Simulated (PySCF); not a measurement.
These are B3LYP-D3(BJ)/def2-TZVP (PySCF) values and carry that method's errors. All species are isolated molecules in the gas phase. B3LYP has the VWN-RPA correlation part, as in Gaussian. 

Reference species (SMILES): `[C@H]12C[C@H]1C2` (neutral, multiplicity 1).

```json
{
  "HOMO": "-6.79 eV",
  "HOMO–LUMO gap": "8.24 eV"
}
```

Changed species: `CC=C=C`.

Problem. What does the change do to the HOMO and HOMO–LUMO gap?

Solution. the HOMO drops by 0.22 eV, to -7.01 eV; the HOMO–LUMO gap falls by 1.12 eV, to 7.12 eV.
